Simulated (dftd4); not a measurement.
CHO (SMILES [CH-]=O), charge -1, singlet, at the geometry of the source list; D4 for r2scan run with dftd4 4.2.0.

dftd4 was given this input:
```
$ dftd4 mol.xyz --func r2scan --charge -1 --json dftd4.json --noedisp --grad

# file mol.xyz
3

O      0.00000000     0.31146300     1.00926000
C      0.00000000     0.31146300    -0.21085500
H      0.00000000    -0.62292700    -0.79840500
```

What the program printed (banner, timings and long lists left out):

```
                    ____  _____ _____     ____  _  _
      -------------|  _ \|  ___|_   _|---|  _ \| || |------------
     |             | | | | |_    | | ___ | | | | || |_           |
     |             | |_| |  _|   | ||___|| |_| |__   _|          |
     |             |____/|_|     |_|     |____/   |_|            |
     |             ===================================           |
     |            E. Caldeweyher, S. Ehlert & S. Grimme          |
     |          Mulliken Center for Theoretical Chemistry        |
     |                    University of Bonn                     |
      -----------------------------------------------------------

Rational (Becke-Johnson) damping: r2scan-D4-ATM
---------------------
  s6         1.0000
  s8         0.6019
  s9         1.0000
  a1         0.5156
  a2         5.7734
 alp        16.0000
--------------------

Dispersion energy:      -2.2291042172500E-04 Eh

Gradient norm:           2.6462329965804E-05 Eh/a0
--------------------------------------------------
     #    Z           dE/dx      dE/dy      dE/dz
--------------------------------------------------
     1    8 O     0.000E+00 -4.625E-06  3.798E-06
     2    6 C     0.000E+00 -7.105E-06 -1.721E-05
     3    1 H     0.000E+00  1.173E-05  1.342E-05
--------------------------------------------------

Virial:
--------------------------------------------------
      component           x          y          z
--------------------------------------------------
          x       0.000E+00  0.000E+00  0.000E+00
          y       0.000E+00 -2.071E-05 -2.369E-05
          z       0.000E+00 -2.369E-05 -6.139E-06
--------------------------------------------------

[Info] Dispersion results written to 'dftd4.txt'
[Info] JSON dump of results written to 'dftd4.json'
```
